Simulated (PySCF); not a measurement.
**Calculated NMR parameters of β–Propiolactone**

| Item | Value |
| --- | --- |
| Formula | C3H4O2 |
| SMILES | O=C1CCO1 |
| Point group of the computed structure | Cs |
| Degrees of unsaturation | 2 |
| Carbon signals | 3 |
| Proton signals | 2 |

Molfile (atoms numbered from 1):
```
C3H4O2
     RDKit          3D

  9  9  0  0  0  0  0  0  0  0999 V2000
    2.0443   -0.2920   -1.1267 O   0  0  0  0  0  0  0  0  0  0  0  0
    0.9900   -0.2627   -0.5909 C   0  0  0  0  0  0  0  0  0  0  0  0
    0.1524    0.7278    0.1991 C   0  0  0  0  0  0  0  0  0  0  0  0
   -0.8437   -0.4257    0.2592 C   0  0  0  0  0  0  0  0  0  0  0  0
    0.0659   -1.2633   -0.5079 O   0  0  0  0  0  0  0  0  0  0  0  0
    0.6034    1.0343    1.1417 H   0  0  0  0  0  0  0  0  0  0  0  0
   -0.1491    1.6051   -0.3713 H   0  0  0  0  0  0  0  0  0  0  0  0
   -1.7796   -0.2834   -0.2800 H   0  0  0  0  0  0  0  0  0  0  0  0
   -1.0247   -0.8574    1.2431 H   0  0  0  0  0  0  0  0  0  0  0  0
  1  2  2  0
  2  3  1  0
  3  4  1  0
  4  5  1  0
  5  2  1  0
  3  6  1  0
  3  7  1  0
  4  8  1  0
  4  9  1  0
M  END
```

All values are calculated (PySCF 2.14): shielding tensors at PBE0/pcSseg-2 (GIAO), structure optimised with PBE0-D3(BJ)/def2-TZVP. Isolated molecule, one averaged value for each set of equivalent atoms, one conformer, non-relativistic.

Shifts are taken against calculated references (same method and geometry level): TMS for $^{1}$H and $^{13}$C; H2O for $^{17}$O.

| carbon | δC, type | δH (multiplicity) | HMBC from (2–3 bonds) | span of the C tensor (ppm) |
| --- | --- | --- | --- | --- |
| C2 | 175.3, C | – | H8/H9, H6/H7 | 165 |
| C3 | 41.4, CH2 | 3.30 (m) | H8/H9 | 68 |
| C4 | 60.9, CH2 | 3.98 (m) | H6/H7 | 74 |

Other nuclei:
| atoms | nucleus | environment | δ (ppm) | σ (ppm) |
| --- | --- | --- | --- | --- |
| O1 | $^{17}$O | ester carbonyl oxygen | 423.7 | -94.2 |
| O5 | $^{17}$O | ester alkoxy oxygen | 292.4 | 37.1 |

1. Carbon types of the structure: 1 × C, 2 × CH2, which accounts for all hydrogens.
2. δC 175.3: ester carbonyl carbon; it is a carbonyl in resonance with an O or N lone pair, the region of acids, esters and amides.
3. δC 60.9: sp3 CH2 bonded to O; the inductive effect lowers its shielding.
4. δC 41.4: sp3 CH2 α to a carbonyl; the adjacent C=O deshields it moderately.
5. δH 3.98: hydrogen on an sp3 CH2 bonded to O; its carbon carries O, which withdraws density.
6. δH 3.30: hydrogen on an sp3 CH2 α to a carbonyl.

Shifts are as computed. Against solution values, carbons near 30 ppm lie about +3 ppm off and those near 130 ppm about +9 ppm. Of 1211 compounds with measured shifts, 218 miss one by over three times the rms of a fit or turn the order of signals round; such compounds aren't used in these exercises. Unscaled 17O shifts of doubly bonded oxygen tend to come out too high, by tens of ppm or more. Experimental scales use liquid or dissolved standards, which lie at an offset from isolated H2O (liquid H2O: subtract about 36 ppm). Multiplicities follow the n + 1 count of equivalent neighbours, as no J values were calculated; m marks all less simple cases, F and P coupling included.

The PBE0/pcSseg-2 NMR shielding run behind this (9 atoms in its input) needed 33 s of wall time on one thread of Intel Xeon Platinum 8259CL, with a peak memory of 1 GiB. The host was shared with other jobs.
